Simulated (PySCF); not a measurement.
# 1,3-butanediamine (C₄H₁₂N₂): runs on many settings, part 2 of 2

PySCF 2.14.0. Atoms count from 0. The steps go on from the part before.

## (6) Spin-spin couplings: B97-D/SBKJC-VDZ

What the job is given:

```
{"job": {"kind": "j", "xc": "B97-D", "basis": "SBKJC-VDZ", "scf": {"damp": 0.9, "max_cycle": 60}}, "charge": 0, "multiplicity": 1}
C     -1.691911     0.750189     0.258591
C     -0.935544    -0.257313    -0.615500
N     -1.618170    -1.540531    -0.723790
C      0.477400    -0.523894    -0.088917
C      1.431627     0.654712    -0.259194
N      2.747243     0.293156     0.246820
H     -1.194577     1.715654     0.256939
H     -1.748435     0.389250     1.284374
H     -2.705514     0.888101    -0.116098
H     -0.863922     0.142986    -1.635152
H     -1.698059    -1.963553     0.195843
H     -2.558456    -1.411546    -1.082702
H      0.434692    -0.789745     0.968552
H      0.875294    -1.384033    -0.631644
H      1.086638     1.508292     0.330199
H      1.441716     0.958797    -1.320685
H      3.393130     1.068003     0.140245
H      3.118088    -0.492207    -0.278578
```

Method: B97-D/SBKJC-VDZ indirect spin-spin coupling, non-relativistic, gas phase.

Output:

```text
damping 0.90 in the first 6 cycles
final grid: 131280 points
cycle   1  E = -49.1424917717  dE = -2.938e+00  |g| = 1.420e+00  |ddm| = 5.841e+00
cycle   2  E = -49.3805264355  dE = -2.380e-01  |g| = 1.060e+00  |ddm| = 7.561e-01
cycle   3  E = -49.5107960285  dE = -1.303e-01  |g| = 7.915e-01  |ddm| = 4.788e-01
cycle   4  E = -49.5823915573  dE = -7.160e-02  |g| = 5.920e-01  |ddm| = 3.213e-01
cycle   5  E = -49.6219870141  dE = -3.960e-02  |g| = 4.442e-01  |ddm| = 2.243e-01
cycle   6  E = -49.5644093946  dE =  5.758e-02  |g| = 6.490e-01  |ddm| = 1.488e+00
cycle   7  E = -49.3898128511  dE =  1.746e-01  |g| = 1.046e+00  |ddm| = 2.763e+00
cycle   8  E = -49.6723295472  dE = -2.825e-01  |g| = 6.174e-02  |ddm| = 1.972e+00
cycle   9  E = -49.6732710555  dE = -9.415e-04  |g| = 1.960e-02  |ddm| = 1.555e-01
cycle  10  E = -49.6733822548  dE = -1.112e-04  |g| = 2.257e-03  |ddm| = 4.311e-02
cycle  11  E = -49.6733838215  dE = -1.567e-06  |g| = 9.149e-04  |ddm| = 7.835e-03
cycle  12  E = -49.6733840386  dE = -2.171e-07  |g| = 1.790e-04  |ddm| = 1.684e-03
cycle  13  E = -49.6733840462  dE = -7.557e-09  |g| = 7.322e-05  |ddm| = 4.434e-04
cycle  14  E = -49.6733840475  dE = -1.314e-09  |g| = 1.791e-05  |ddm| = 1.540e-04
cycle  15  E = -49.6733840476  dE = -9.524e-11  |g| = 1.975e-06  |ddm| = 4.504e-05
converged SCF energy = -49.6733840476

Indirect spin-spin couplings (Hz)
  i      j    bonds     total        FC       PSO       DSO        SD
  0 C    1 C    1     -0.311     0.000    -0.498     0.187         -
  0 C    2 N    2      0.318    -0.000     0.304    -0.005     0.019
  0 C    3 C    2     -0.095     0.000    -0.122     0.027         -
  0 C    4 C    3      0.009     0.000    -0.007     0.016         -
  0 C    6 H    1      1.269    -0.009     0.607     0.671         -
  0 C    7 H    1      1.225    -0.007     0.559     0.673         -
  0 C    8 H    1      1.319    -0.003     0.664     0.657         -
  0 C    9 H    2     -0.083     0.001    -0.059    -0.025         -
  0 C   10 H    3     -0.048    -0.001    -0.024    -0.023         -
  0 C   11 H    3      0.003    -0.000     0.018    -0.015         -
  0 C   12 H    3      0.036    -0.001    -0.026     0.063         -
  0 C   13 H    3     -0.133    -0.003     0.111    -0.241         -
  1 C    2 N    1     -0.426    -0.000     0.141    -0.087    -0.479
  1 C    3 C    1     -0.412     0.000    -0.624     0.212         -
  1 C    4 C    2     -0.014     0.000    -0.055     0.041         -
  1 C    5 N    3      0.032    -0.000     0.032     0.010    -0.010
  1 C    6 H    2      0.035     0.002     0.021     0.013         -
  1 C    7 H    2     -0.008     0.001    -0.026     0.017         -
  1 C    8 H    2     -0.016     0.001    -0.017     0.000         -
  1 C    9 H    1      1.072     0.007     0.159     0.906         -
  1 C   10 H    2     -0.018     0.001     0.110    -0.129         -
  1 C   11 H    2     -0.071     0.001     0.084    -0.156         -
  1 C   12 H    2      0.006     0.001    -0.049     0.054         -
  1 C   13 H    2      0.061     0.001    -0.004     0.064         -
  1 C   14 H    3      0.070    -0.000     0.006     0.064         -
  1 C   15 H    3      0.087    -0.000    -0.021     0.108         -
  2 N    3 C    2      0.059     0.000     0.064    -0.012     0.007
  2 N    4 C    3     -0.005    -0.000    -0.005     0.011    -0.012
  2 N    6 H    3      0.158     0.001     0.064     0.104    -0.010
  2 N    7 H    3      0.151     0.000     0.121     0.007     0.023
  2 N    8 H    3      0.139     0.000     0.114    -0.000     0.025
  2 N    9 H    2     -0.075    -0.001    -0.087     0.009     0.003
  2 N   10 H    1     -2.330    -0.012    -1.711    -0.333    -0.274
  2 N   11 H    1     -2.328    -0.011    -1.723    -0.325    -0.270
  2 N   12 H    3     -0.033     0.000    -0.049     0.003     0.012
  2 N   13 H    3     -0.099     0.000    -0.077    -0.042     0.020
  3 C    4 C    1     -0.377     0.000    -0.575     0.198         -
  3 C    5 N    2      0.074     0.000     0.076    -0.010     0.008
  3 C    6 H    3      0.003    -0.000    -0.033     0.036         -
  3 C    7 H    3      0.019    -0.000    -0.041     0.061         -
  3 C    8 H    3     -0.146    -0.002     0.080    -0.225         -
  3 C    9 H    2      0.018     0.001    -0.024     0.041         -
  3 C   10 H    3      0.051    -0.000    -0.002     0.053         -
  3 C   11 H    3     -0.232     0.000     0.100    -0.332         -
  3 C   12 H    1      1.238     0.008     0.385     0.845         -
  3 C   13 H    1      1.256     0.006     0.415     0.834         -
  3 C   14 H    2     -0.001     0.001    -0.019     0.017         -
  3 C   15 H    2     -0.022     0.001    -0.044     0.021         -
  3 C   16 H    3     -0.226     0.000     0.102    -0.329         -
  3 C   17 H    3      0.072    -0.000     0.036     0.036         -
  4 C    5 N    1     -0.547    -0.000     0.026    -0.079    -0.494
  4 C    9 H    3      0.098    -0.000    -0.012     0.110         -
  4 C   12 H    2      0.010     0.000    -0.015     0.025         -
  4 C   13 H    2     -0.033     0.000    -0.048     0.015         -
  4 C   14 H    1      1.020    -0.008     0.231     0.797         -
  4 C   15 H    1      1.034     0.000     0.254     0.780         -
  4 C   16 H    2     -0.111     0.001     0.107    -0.219         -
  4 C   17 H    2     -0.050    -0.000     0.146    -0.196         -
  5 N   12 H    3     -0.072     0.000    -0.067    -0.013     0.008
  5 N   13 H    3     -0.075     0.000    -0.079    -0.012     0.015
  5 N   14 H    2     -0.100    -0.001    -0.129     0.025     0.005
  5 N   15 H    2      0.062     0.000    -0.004     0.042     0.024
  5 N   16 H    1     -2.344    -0.010    -1.757    -0.300    -0.277
  5 N   17 H    1     -2.314    -0.010    -1.716    -0.308    -0.279
  6 H    7 H    2    -10.913   -10.085     0.623    -1.450         -
  6 H    8 H    2    -11.336   -10.521     0.693    -1.507         -
  6 H    9 H    3      1.642     1.854    -0.048    -0.163         -
  6 H   10 H    4     -1.204    -0.533     0.428    -1.099         -
  6 H   11 H    4     -1.123    -0.501     0.409    -1.031         -
  6 H   12 H    4     -0.386    -0.153     0.011    -0.244         -
  6 H   13 H    4     -0.631    -0.104     0.496    -1.023         -
  6 H   14 H    5      1.167     0.126    -0.899     1.939         -
  6 H   15 H    5      0.172     0.056    -0.175     0.291         -
  6 H   16 H    6     -0.150    -0.003     0.140    -0.287         -
  6 H   17 H    6     -0.259     0.087     0.310    -0.656         -
  7 H    8 H    2    -10.333    -9.520     0.680    -1.493         -
  7 H    9 H    3      6.832     7.736     0.669    -1.573         -
  7 H   10 H    4      0.313     0.032    -0.522     0.803         -
  7 H   11 H    4     -0.601    -0.120     0.107    -0.587         -
  7 H   12 H    4      0.617     0.138    -0.612     1.091         -
  7 H   13 H    4     -0.588    -0.148     0.423    -0.863         -
  7 H   15 H    5     -0.351     0.041     0.347    -0.739         -
  7 H   16 H    6     -0.293     0.016     0.253    -0.563         -
  7 H   17 H    6     -0.312    -0.007     0.293    -0.598         -
  8 H    9 H    3      1.992     2.255     0.020    -0.283         -
  8 H   10 H    4     -0.634    -0.177     0.089    -0.545         -
  8 H   11 H    4      0.284    -0.085    -0.540     0.909         -
  8 H   12 H    4     -0.647    -0.127     0.385    -0.904         -
  8 H   13 H    4      0.555     1.100     0.563    -1.108         -
  8 H   14 H    5     -0.204     0.055     0.207    -0.467         -
  8 H   15 H    5     -0.245     0.038     0.253    -0.536         -
  8 H   16 H    6     -0.303     0.051     0.314    -0.668         -
  8 H   17 H    6     -0.297     0.068     0.358    -0.723         -
  9 H   10 H    3      8.951    10.223     0.903    -2.176         -
  9 H   11 H    3      1.276     1.626     0.094    -0.444         -
  9 H   12 H    3      6.144     6.957     0.699    -1.512         -
  9 H   13 H    3      1.213     1.430     0.039    -0.256         -
  9 H   14 H    4     -0.340    -0.182     0.005    -0.163         -
  9 H   15 H    4      0.719     0.145    -0.674     1.248         -
  9 H   16 H    5     -0.454    -0.095     0.287    -0.647         -
  9 H   17 H    5     -0.193     0.019     0.179    -0.391         -
 10 H   11 H    2     -7.980    -6.918     1.806    -2.868         -
 10 H   12 H    4      0.500     0.096    -0.533     0.936         -
 10 H   13 H    4     -0.267    -0.113    -0.041    -0.113         -
 10 H   14 H    5     -0.302     0.012     0.290    -0.604         -
 10 H   15 H    5     -0.306     0.122     0.419    -0.846         -
 10 H   16 H    6     -0.375    -0.003     0.334    -0.706         -
 11 H   12 H    4     -1.084    -0.307     0.511    -1.289         -
 11 H   13 H    4     -0.626     0.178     0.477    -1.280         -
 11 H   14 H    5     -0.538    -0.108     0.385    -0.815         -
 11 H   15 H    5     -0.458    -0.108     0.320    -0.670         -
 11 H   17 H    6     -0.355    -0.015     0.314    -0.654         -
 12 H   13 H    2    -10.091    -9.693     0.623    -1.021         -
 12 H   14 H    3      2.896     3.102    -0.098    -0.108         -
 12 H   15 H    3      6.302     7.144     0.689    -1.531         -
 12 H   16 H    4     -1.036    -0.241     0.456    -1.251         -
 12 H   17 H    4     -0.423    -0.117     0.126    -0.432         -
 13 H   14 H    3      7.804     8.679     0.663    -1.539         -
 13 H   15 H    3      2.479     2.742    -0.023    -0.241         -
 13 H   16 H    4     -0.829    -0.037     0.495    -1.288         -
 13 H   17 H    4      0.622     0.095    -0.603     1.130         -
 14 H   15 H    2     -8.291    -7.656     0.507    -1.142         -
 14 H   16 H    3      1.274     1.678     0.118    -0.522         -
 14 H   17 H    3      8.984    10.342     0.874    -2.232         -
 15 H   16 H    3      0.705     1.242     0.110    -0.647         -
 15 H   17 H    3      1.079     1.593     0.131    -0.645         -
 16 H   17 H    2     -8.082    -6.925     1.897    -3.055         -
```

It took 9.6 s on 1 thread of Arm Neoverse V2, shared host.

It converged, yet the result is unsound: the basis SBKJC-VDZ leaves the core to a potential or lacks core functions, which properties at the nuclei need. Its HOMO lies at -4.66 eV, against -6.68 eV in step 2 (PBE0/pcSseg-1), a different level, so the two don't compare directly.

## (7) Run by run: NMR shifts

Isotropic shieldings (ppm) of some atoms, chosen among heavy atoms and hydrogens apart, means over like atoms, with basis size and wall time:

| run | C4 | C3 | C0 | H10 | H16 | N2 | N5 | functions | time |
| --- | --- | --- | --- | --- | --- | --- | --- | --- | --- |
| PBE0/pcSseg-1 | 139.5 | 140.6 | 157.3 | 31.09 | 31.16 | 204.1 | 228.6 | 162 | 19 s |
| B97-D/6-31G-J | 139.2 | 141.0 | 157.6 | 32.61 | 32.74 | 195.8 | 214.8 | 120 | 15 s |

## (8) Results

What follows sums up all 2 parts.

| quantity | value |
| --- | --- |
| 13C shifts against TMS (PBE0/pcSseg-1) | 50.2, 47.4, 46.3, 29.6 ppm |
| 1H shifts against TMS (PBE0/pcSseg-1, means over atoms taken as alike) | 3.08, 2.75, 2.54, 1.77, 1.32, 1.02, 0.63, 0.56 ppm |
| 15N shifts against NH3 (PBE0/pcSseg-1) | 63.6, 39.1 ppm |
| potential on the surface of density 0.002 e/bohr³, 1st and 99th percentile | -1.87 V and 1.21 V |
| lowest singlet (PBE0/def2-SVPD) | 6.30 eV (197 nm), f = 0.006 |
| brightest single state of those computed | state 2, 6.32 eV, f = 0.040 |
| lowest triplet | 6.00 eV |
| range of the shielding of N5 | 214.8 to 228.6 ppm |
| property runs in this session | 5, of which 0 failed and 1 gave unsound results |

**Reading.** Single values in the summary come from the first sound run of each kind (PBE0/pcSseg-1; PBE0/def2-SVPD), which need not be the best level. C1 (sp3 CH bonded to N) lies farthest downfield among carbon, at 50.2 ppm; deshielded by the electronegative neighbour. The lowest singlet, at 6.30 eV, is HOMO−1→LUMO+1 0.44, HOMO−1→LUMO 0.24 and is weak; of the 6 states computed, the strongest absorption comes from states 1 to 2 together at 6.32 eV. The lowest triplet lies 0.30 eV below the lowest singlet (triplets in Tamm-Dancoff, singlets in full TDDFT). Across the 2 runs the shielding of N5 moves most, between 214.8 (B97-D/6-31G-J) and 228.6 ppm (PBE0/pcSseg-1).
